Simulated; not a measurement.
Input (BHLYP/def2-TZVPD):

Input:
```yaml
crystal:
  periodic: [false, false, false]
  atoms:
    - {symbol: N, position_ang: [-0.00000000, -0.00000000, -1.19434265]}
    - {symbol: N, position_ang: [-0.00000000, -0.00000000, -0.07337328]}
    - {symbol: O, position_ang: [0.00000000, 0.00000000, 1.10925144]}
basis:
  gaussian:
    orbitals: def2-TZVPD
hamiltonian:
  xc: {name: BHLYP}
magnetization: {spin_polarized: true, initial_magnetization: 2}
```

Output:

```
Functional definition: BHLYP
integrals: 0.02 GiB planned
593 factors; their error is unknown
mean field: 0.35 GiB planned
mean field evaluation 1: about -5016.7062 eV, gradient 1.8e1 eV
mean field evaluation 2: about -5016.8703 eV, gradient 1.7e1 eV
mean field evaluation 4: about -5018.0395 eV, gradient 1.6e0 eV
mean field evaluation 8: about -5018.0607 eV, gradient 1.3e-1 eV
mean field evaluation 16: about -5018.1117 eV, gradient 2.5e-4 eV
mean field evaluation 32: about -5016.7062 eV, gradient 1.8e1 eV
mean field -5018.65716231 eV, -184.4322489468 hartree, gradient 1.5e-5 eV, S^2 2.011962; 3 other end points of the search recorded, 0 dependent functions left out
reference -5018.65729705 eV, -184.4322538983 hartree; 12, 10 occupied and 102, 104 virtual orbitals, 593 factors
Total energy: -5018.65729705 eV, -184.4322538983 hartree
```
